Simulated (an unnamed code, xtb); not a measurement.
System: CN (charge 0, doublet). SMILES: [C][N]
Structure (B3LYP-D3(BJ)/def2-TZVP (unnamed code) minimum search):
```
C
N 1 1.1622
```
Charge 0, spin multiplicity 2.

Harmonic wavenumbers from GFN2-xTB (xtb, at its own minimum), cm⁻¹: 2373.

Question: Give the harmonic wavenumbers at B3LYP-D3(BJ)/def2-TZVP (unnamed code, finite differences of forces, unscaled).

Answer: 2154 cm⁻¹. Zero-point energy 3.1 kcal/mol.

Question: From these and the geometry, give the ideal-gas thermochemistry at 298.15 K and 1 atm (rigid rotor, harmonic oscillator).

Answer: Point group C∞v, rotational symmetry number 1. Rotational constants 57.86, 57.86 GHz. S(trans) 35.70, S(rot) 11.28, S(vib) 0.00, S(elec, spin only) 1.38, S 48.4 cal/(mol K). H(298) - H(0) 2.07 kcal/mol; G - E(el) -9.3 kcal/mol.
